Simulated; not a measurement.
Born–Oppenheimer molecular dynamics of C2H7Al (10 atoms, charge 0, multiplicity 1). It starts at the highest image of a converged band. Of that band: Neighbouring images differ by up to 2.3 eV, so the band resolves the path poorly. A vibrational analysis at the climbing image gives one clearly imaginary mode, 928i cm⁻¹: a first-order saddle point.

These are results of RKS PBE0-D4/6-31G*, not measurements.

```yaml
ensemble: NVE (velocity Verlet)
time_step: 0.5 fs
steps_asked: 200
starting_velocities_drawn_for: 100 K
seed: 11644
```

First frame:

```xyz
10
Properties=species:S:1:pos:R:3
Al 0.327 0.709 -0.028
C 1.544 -0.195 1.751
H 0.813 -0.833 2.237
H 2.530 -0.634 1.639
C 1.468 1.240 1.985
H 0.696 1.554 2.689
H 2.423 1.734 2.180
H 1.196 1.906 0.975
H 1.548 -0.328 -0.076
H -1.039 0.437 0.757
```

(1) How far do the bonds stretch over the last three quarters of this one trajectory? (Pairs bonded in most of those frames.)

Answers

(1) 
| bond | mean (Å) | spread (Å) | shortest | longest |
| --- | --- | --- | --- | --- |
| Al1–C2 | 1.995 | 0.119 | 1.78 | 2.24 |
| Al1–H9 | 1.666 | 0.061 | 1.53 | 1.78 |
| Al1–H10 | 1.642 | 0.052 | 1.57 | 1.77 |
| C2–H3 | 1.096 | 0.010 | 1.07 | 1.11 |
| C2–H4 | 1.093 | 0.006 | 1.08 | 1.10 |
| C2–C5 | 1.570 | 0.090 | 1.44 | 1.71 |
| C5–H6 | 1.098 | 0.015 | 1.07 | 1.13 |
| C5–H7 | 1.098 | 0.013 | 1.07 | 1.12 |
| C5–H8 | 1.145 | 0.082 | 1.03 | 1.33 |

Mean temperature of the second half: 1330 K. The conserved energy stayed within 0.26 meV per atom of its start (net change -0.048 meV per atom), so the integration is sound. The kinetic energy rose, since the run started high on the potential surface and went downhill. A run of 0.1 ps of so small a system gives no equilibrium averages. The orbitals stay closed-shell, which can raise the energy where a bond breaks towards radicals; this wasn't checked here.

Time of the run: 7.7 min on 1 thread of Arm Neoverse V1 (shared host), peak memory 0.12 GiB.
